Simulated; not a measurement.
Cost and result for the atomization energy of C4H6F2 (`F[C@@H]1CC[C@@H]1F`) (12 atoms, 12 bonds).

Z-matrix (Å, degrees):
```
C
C 1 1.527
F 1 1.364 2 118.5
C 1 1.535 2 89.3 3 121.4
H 1 1.095 2 111.7 3 -127.2
C 2 1.547 1 86.8 3 -142.7
H 2 1.089 1 118.0 3 95.8
H 2 1.090 1 110.3 3 -31.6
F 4 1.377 1 110.7 2 -89.1
H 4 1.092 1 119.3 2 144.9
H 6 1.089 2 117.6 1 139.0
H 6 1.091 2 113.0 1 -91.9
```

Charge 0, multiplicity 1. The geometry is a stationary point of PBE0-D4/def2-TZVP. Program: an electronic-structure code. All runs use 4 threads of an AMD EPYC 9R45 on a shared host. Times are those of one run each, without the atoms' runs, and a repeat can differ threefold. Electronic energies, without spin–orbit coupling; frozen cores. CCSD(T)/CBS adds CCSD(T) − MP2 in def2-TZVPP to the MP2 limit, and its time is that of the two runs behind it. T1 = 0.011. B3LYP takes the VWN-RPA correlation (the form of Gaussian; ORCA's B3LYP/G).

CCSD(T)/CBS is a level of theory with its own doubt, some kJ/mol a heavy atom from the limit and from the frozen cores, so smaller differences don't rank the functionals.

```csv
level,functions,wall time,atomization (kJ/mol),difference from CCSD(T)/CBS,per bond
PBE-D4/def2-TZVPP (with forces),270,1.3 s,5047.6,160.5,13.4
PBE0-D4/def2-TZVPP,270,1.4 s,4944.5,57.4,4.8
r2SCAN-D4/def2-TZVPP (with forces),270,2 s,4912.3,25.2,2.1
B3LYP-D4/def2-TZVPP (with forces),270,2.2 s,4879.6,-7.5,-0.6
B2PLYP/def2-TZVPP,270,2.8 s,4840.8,-46.3,-3.9
ωB97X-V/def2-TZVPP,270,3.1 s,4911.1,24.0,2.0
ωB97M-V/def2-TZVPP (with forces),270,4.8 s,4912.1,25.0,2.1
MP2/def2-QZVPP,522,13 s,4951.1,64.0,5.3
CCSD(T)/def2-TZVPP,270,100 s,4772.6,-114.5,-9.5
CCSD(T)/CBS(def2),–,110 s,4887.1,0.0,0.0
```

The D4 term adds +33.9 kJ/mol with B3LYP and +17.6 kJ/mol with PBE0; it sums over pairs of atoms, weighted by their polarisabilities, and B3LYP, whose exchange is more repulsive, gets the larger term. From PBE to PBE0 (25 % exact exchange), in def2-TZVPP and without D4, the atomization energy moves by −99.5 kJ/mol: exact exchange takes away binding that semilocal exchange gives to molecules. In def2-TZVPP, CCSD(T) changes the Hartree–Fock value by +1207.4 kJ/mol (the triples alone add +76.1 kJ/mol) and MP2 changes it by +1318.7 kJ/mol; breaking electron pairs costs correlation energy, which Hartree–Fock lacks.
